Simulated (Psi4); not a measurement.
# BCl (SMILES [B]Cl): MN15/6-311+G(d,p) (sweep point 7)

What is the vertical electron affinity of BCl at MN15/6-311+G** (sweep point 7)? 

The calculation is run with Psi4 1.11.

4 further runs of the same task are left out: 4 set aside as unsound or not needed.

### 1 The structure to begin with

BCl has 2 atoms, charge 0, and is taken as a singlet. SMILES: `[B]Cl`. Geometry: relaxed at PBE0-D4/def2-TZVP.

Bond lengths: B1–Cl2 1.718 Å.

### 2 A single-point energy at MN15/6-311+G(d,p) (sweep point 7)

Contents of input.in:

```
memory 1.6 GB

molecule molecule1 {
  B      0.00000000     0.00000000    -0.13163832
  Cl     0.00000000     0.00000000     3.11462770
  units au
  symmetry c1
}

set {
  basis                6-311+G**
  puream               true
  scf_type             pk
  dft_radial_points    150
  dft_spherical_points 974
}

result = energy('mn15')
```

On the command line:

```
psi4 -n 1 input.in input.out
```

input.out:

```text
[...]
  Running in c1 symmetry.
[...]
  Nuclear repulsion =   26.183929313346905
[...]
  Multiplicity = 1
[...]
  Nalpha       = 11
  Nbeta        = 11
[...]
    Number of basis functions: 52
[...]
   @RKS iter   1:  -484.87587197803703   -3.49114e-01   3.93240e-03 DIIS/ADIIS
[...]
   @RKS iter   7:  -484.89337727153321   -8.36525e-08   3.75331e-07 DIIS
[...]
    Orbital Energies [Eh]
    ---------------------
    Doubly Occupied:
       1A   -100.450367     2A     -9.254084     3A     -7.272190
       4A     -7.267808     5A     -7.267808     6A     -6.799772
       7A     -0.925156     8A     -0.551331     9A     -0.434663
      10A     -0.434663    11A     -0.300894
[...]
  @RKS Final Energy:  -484.89337727153321
   => Energetics <=
    Nuclear Repulsion Energy =             26.1839293133469049
    One-Electron Energy =                -719.4205787280948243
    Two-Electron Energy =                 226.6579287938446896
    DFT Exchange-Correlation Energy =     -18.3146566506299777
    Empirical Dispersion Energy =           0.0000000000000000
    VV10 Nonlocal Energy =                  0.0000000000000000
    Total Energy =                       -484.8933772715332111
[...]
 Multipole Moments:
 ------------------------------------------------------------------------------------
     Multipole            Electronic (a.u.)      Nuclear  (a.u.)        Total (a.u.)
 ------------------------------------------------------------------------------------
 L = 1.  Multiply by 2.5417464519 to convert [e a0] to [Debye]
 Dipole X            :         -0.0000000            0.0000000           -0.0000000
 Dipole Y            :         -0.0000000            0.0000000           -0.0000000
 Dipole Z            :         -0.3437073            0.8694190            0.5257117
 Magnitude           :                                                    0.5257117
[...]
```

Wall time 10 s (1 thread of Intel Xeon at 2.70GHz, shared host); peak memory 1.1 GiB.

### 3 The doublet anion, same level

Contents of bcl.in:

```
memory 1600 mb

molecule system {
  -1 2
  B      0.00000000     0.00000000    -0.13163832
  Cl     0.00000000     0.00000000     3.11462770
  units bohr
  symmetry c1
}

set {
  basis                6-311+G**
  reference            uks
  puream               true
  scf_type             pk
  dft_radial_points    150
  dft_spherical_points 974
  maxiter              100
}

energy_value, wavefunction = energy("mn15", return_wfn=True)
```

On the command line:

```
psi4 -n 1 bcl.in bcl.out
```

bcl.out:

```text
[...]
  Running in c1 symmetry.
[...]
  Nuclear repulsion =   26.183929313346905
[...]
  Multiplicity = 2
[...]
  Nalpha       = 12
  Nbeta        = 11
[...]
    Number of basis functions: 52
[...]
   @UKS iter   1:  -484.76553934835965   -2.38781e-01   7.29624e-03 DIIS/ADIIS
[...]
   @UKS iter   9:  -484.88248037363212   -1.06288e-07   8.38592e-07 DIIS
[...]
   @S^2 Observed:                7.551998936E-01
[...]
    Orbital Energies [Eh]
    ---------------------
    Alpha Occupied:
       1A   -100.221210     2A     -9.025965     3A     -7.044321
       4A     -7.040732     5A     -7.038059     6A     -6.523655
       7A     -0.699335     8A     -0.327629     9A     -0.219238
      10A     -0.217916    11A     -0.071768    12A      0.063934
    Alpha Virtual:
      13A      0.157866    14A      0.172381    15A      0.198030
      16A      0.198674    17A      0.224799    18A      0.246470
      19A      0.273580    20A      0.276123    21A      0.329923
      22A      0.374096    23A      0.561267    24A      0.575791
      25A      0.594975    26A      0.663137    27A      0.670602
[...]
  @UKS Final Energy:  -484.88248037363212
   => Energetics <=
    Nuclear Repulsion Energy =             26.1839293133469049
    One-Electron Energy =                -724.4867946721305998
    Two-Electron Energy =                 231.8531172480839757
    DFT Exchange-Correlation Energy =     -18.4327322629323334
    Empirical Dispersion Energy =           0.0000000000000000
    VV10 Nonlocal Energy =                  0.0000000000000000
    Total Energy =                       -484.8824803736320632
[...]
 Multipole Moments:
 ------------------------------------------------------------------------------------
     Multipole            Electronic (a.u.)      Nuclear  (a.u.)        Total (a.u.)
 ------------------------------------------------------------------------------------
 L = 1.  Multiply by 2.5417464519 to convert [e a0] to [Debye]
 Dipole X            :          0.0000000            0.0000000            0.0000000
 Dipole Y            :          0.0000000            0.0000000            0.0000000
 Dipole Z            :          1.9614337            0.8694190            2.8308527
 Magnitude           :                                                    2.8308527
[...]
```

Run time: 16 s. Hardware: 1 thread of Intel Xeon at 2.70GHz, shared host; peak memory 1.1 GiB.

### 4 Summary of results

At MN15/6-311+G** (sweep point 7):

```
                                         quantity          value
                        singlet BCl: total energy  -484.89338 Eh
                       singlet BCl: dipole moment         1.34 D
                         singlet BCl: HOMO energy       -8.19 eV
                         singlet BCl: LUMO energy       -1.24 eV
                       singlet BCl: HOMO–LUMO gap        6.94 eV
                      doublet anion: total energy  -484.88248 Eh
doublet anion: HOMO energy (highest over α and β)        1.74 eV
 doublet anion: LUMO energy (lowest over α and β)        4.30 eV
                              doublet anion: ⟨S²⟩          0.755
vertical electron affinity (to the doublet anion)      -0.297 eV
```

What this shows: The anion lies 0.30 eV (28.6 kJ/mol) above the neutral: the electron isn't bound at this level, and such a value depends on the basis. The HOMO (doublet anion) lies at positive energy, 1.74 eV; only total energies tell whether the electron is bound.
